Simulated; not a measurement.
The molecule O2, multiplicity 3 (the spin of the measured ground state).

D_e counts from the fitted minimum to each atom's lowest state at the same level, without counterpoise.

Correlated levels freeze the cores.

Programs: an electronic-structure code with Gaussian orbitals. Values without a source in brackets are computed.

Task: Predict the bond energy D_e from CCSD/aug-cc-pVTZ.

Result: 4.65 eV

Task: What bond energy D_e does CCSD(T)/aug-cc-pVQZ give?

Result: 5.12 eV

Task: Estimate the bond energy D_e that wB97X-V/def2-TZVPP returns for this input.

Result: 5.49 eV
